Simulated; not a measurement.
Input file:

```yaml
crystal:
  periodic: [false, false, false]
  atoms:
    - { symbol: Si, position_ang: [0.455907, 0.005879, -0.220294] }
    - { symbol: H, position_ang: [0.274948, -0.335897, 1.204608] }
    - { symbol: H, position_ang: [1.929932, -0.067779, -0.525263] }
    - { symbol: H, position_ang: [-0.018899, 1.403907, -0.483677] }
    - { symbol: H, position_ang: [-0.251394, -0.991343, -1.088132] }
    - { symbol: "N", position_ang: [-2.258412, -0.099451, 1.099356] }
    - { symbol: H, position_ang: [-3.02877, -0.749608, 0.907359] }
    - { symbol: C, position_ang: [-2.72428, 0.983838, 1.976502] }
    - { symbol: H, position_ang: [-3.183065, 0.662704, 2.9359] }
    - { symbol: H, position_ang: [-1.873987, 1.641491, 2.216207] }
    - { symbol: H, position_ang: [-3.464438, 1.594157, 1.434372] }
    - { symbol: H, position_ang: [-1.525441, -0.650397, 1.595462] }
basis:
  gaussian: { orbitals: "6-31G*" }
hamiltonian:
  xc: pbe
  dispersion: d4
relax:
  f_tol: 0.03
  max_steps: 50
output:
  orbitals: {}
```

Run as:

```bash
$ dft run input.yaml --threads 1 --pin off --max-ram 2048MiB --backend cpu --events-out ev --progress --plain --runs-dir out
```

Hardware: 1 thread of Intel(R) Xeon(R) 6975P-C (Granite Rapids) (shared host).

Question: Roughly how long does this run take, and how much memory?

Answer: 20 s, with a peak of 0.14 GiB, for 16 ionic steps.
